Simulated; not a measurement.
A nudged elastic band was laid between two geometries of AlBH5Si (8 atoms, charge 0, multiplicity 2).

Computed with UKS BHLYP-D4/def2-SVP.

| Property | Result |
| --- | --- |
| movable images | 5 |
| climbing image | yes |
| spring | 5.0 eV/Å² |
| optimiser | quadratic models (default) |
| start path | through a guess of the saddle point |
| force threshold | 0.05 eV/Å |
| iteration limit | 60 |
| end points | relaxed |

First end point:

```xyz
8
Properties=species:S:1:pos:R:3
B -1.891 0.632 -1.339
Al -0.007 0.908 -0.632
Si 0.870 -0.762 0.939
H -2.999 0.438 -1.728
H 0.820 2.166 -1.103
H 1.192 -0.143 2.253
H 2.120 -1.381 0.423
H -0.104 -1.857 1.187
```

Last end point:

```xyz
8
Properties=species:S:1:pos:R:3
B -1.322 1.442 -1.498
Al -0.047 0.073 -0.715
Si 1.025 -1.091 1.159
H -2.452 1.131 -1.763
H -0.922 2.517 -1.855
H 1.195 -0.212 2.344
H 2.357 -1.621 0.779
H 0.165 -2.239 1.548
```

(1) Which bonds break or form, and what moves?

(2) What energy profile does the band end with?

(3) What is the geometry of the highest image?

(4) What are the harmonic wavenumbers there?

## Answers

(1) Bonds broken: Al2–H5. Bonds formed: B1–H5.

(2) The run converged. The highest image is number 3 of 0 to 6, 0.43 eV above the first end and 1.11 eV above the last; the last end lies 0.69 eV below the first. A vibrational analysis at the climbing image gives one clearly imaginary mode, 518i cm⁻¹: a first-order saddle point.

```json
{"image": "0", "path coordinate (Å)": "0.00", "energy (eV)": "0.00", "Al2–H5 (Å)": "1.58", "B1–H5 (Å)": "3.12"}
{"image": "1", "path coordinate (Å)": "0.76", "energy (eV)": "0.03", "Al2–H5 (Å)": "1.58", "B1–H5 (Å)": "3.02"}
{"image": "2", "path coordinate (Å)": "1.53", "energy (eV)": "0.19", "Al2–H5 (Å)": "1.59", "B1–H5 (Å)": "2.69"}
{"image": "3", "path coordinate (Å)": "2.29", "energy (eV)": "0.43", "Al2–H5 (Å)": "1.64", "B1–H5 (Å)": "2.04"}
{"image": "4", "path coordinate (Å)": "3.17", "energy (eV)": "-0.49", "Al2–H5 (Å)": "2.25", "B1–H5 (Å)": "1.24"}
{"image": "5", "path coordinate (Å)": "4.04", "energy (eV)": "-0.68", "Al2–H5 (Å)": "2.74", "B1–H5 (Å)": "1.20"}
{"image": "6", "path coordinate (Å)": "4.92", "energy (eV)": "-0.69", "Al2–H5 (Å)": "2.84", "B1–H5 (Å)": "1.20"}
```

(3) 
```xyz
8
Properties=species:S:1:pos:R:3
B -1.960 0.923 -1.387
Al -0.383 0.352 -0.418
Si 1.035 -0.900 1.105
H -2.657 1.526 -2.139
H -0.037 1.588 -1.445
H 1.192 -0.160 2.381
H 2.376 -1.105 0.508
H 0.433 -2.224 1.395
```

(4) 518i, 36, 155, 175, 376, 417, 492, 523, 719, 836, 909, 977, 978, 1750, 2279, 2285, 2287, 2786 cm⁻¹.

Run time: 99 s on 2 threads of Intel(R) Xeon(R) Platinum 8488C (Sapphire Rapids) (shared host), peak memory 0.21 GiB.
